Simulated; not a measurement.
Input file for the program: R-CCSD(T)/aug-cc-pV(D+d)Z on H2O (SMILES O). Files ending in .json are basis or fitting sets from the Basis Set Exchange.

Input:
```yaml
crystal:
  periodic: [false, false, false]
  atoms:
    - {symbol: O, position_ang: [0.26080224, -0.08704100, 0.28512645]}
    - {symbol: H, position_ang: [0.83101260, -0.70921163, -0.17930911]}
    - {symbol: H, position_ang: [-0.61837091, -0.21400304, -0.08751087]}
basis:
  gaussian:
    orbitals: aug-cc-pV_D+d_Z.json
magnetization: {spin_polarized: false}
correlation: {method: ccsd_t, electrons: outside_noble_gas}
scf: {lower_state_search: off}
```

Program output:

```
WARN dft: RAYON_NUM_THREADS=1 ignored (pool sized by the plan → 1); use --threads N
Functional definition: HF
these checks for a lower state are left out or cut short: stability, starts, cluster_reference, orbital_swaps, neighbouring_geometries, increment
integrals: 0.01 GiB planned
385 factors; integrals over basis functions are off by at most 7.8e-4 eV
mean field: 0.05 GiB planned
mean field evaluation 1: about -2067.3130 eV, gradient 3.3e1 eV
mean field evaluation 2: about -2067.3123 eV, gradient 3.3e1 eV
mean field evaluation 4: about -2069.1741 eV, gradient 1.5e0 eV
mean field evaluation 8: about -2069.1818 eV, gradient 5.9e-4 eV
mean field -2069.18179910 eV, -76.0410285751 hartree, gradient 2.0e-6 eV, S^2 0.000000; 0 other end points of the search recorded, 0 dependent functions left out
1 core orbitals not correlated
reference -2069.18179910 eV, -76.0410285751 hartree; 4, 4 occupied and 36, 36 virtual orbitals, 385 factors
second order -5.98123732 eV of doubles, -0.00000000 eV of singles
coupled cluster: 0.06 GiB planned
cycle   1  -6.03833372 eV  change   -5.7e-2 eV  update   5.2e-2
cycle   2  -6.15872870 eV  change   -1.2e-1 eV  update   1.4e-2
cycle   3  -6.19485691 eV  change   -3.6e-2 eV  update   7.0e-3
cycle   4  -6.19227984 eV  change    2.6e-3 eV  update   1.2e-3
cycle   5  -6.19199674 eV  change    2.8e-4 eV  update   4.0e-4
cycle   6  -6.19211643 eV  change   -1.2e-4 eV  update   1.1e-4
cycle   7  -6.19207281 eV  change    4.4e-5 eV  update   3.5e-5
cycle   8  -6.19206255 eV  change    1.0e-5 eV  update   1.0e-5
cycle   9  -6.19206267 eV  change   -1.1e-7 eV  update   3.5e-6
perturbative correction -0.14274147 eV, -0.0052456523 hartree
Total energy: -2075.51660324 eV, -76.2738283333 hartree
Checks for a lower state left out: stability, starts, cluster_reference, orbital_swaps, neighbouring_geometries, increment
```

The run converged.

Cost: roughly 0.4 core-seconds.
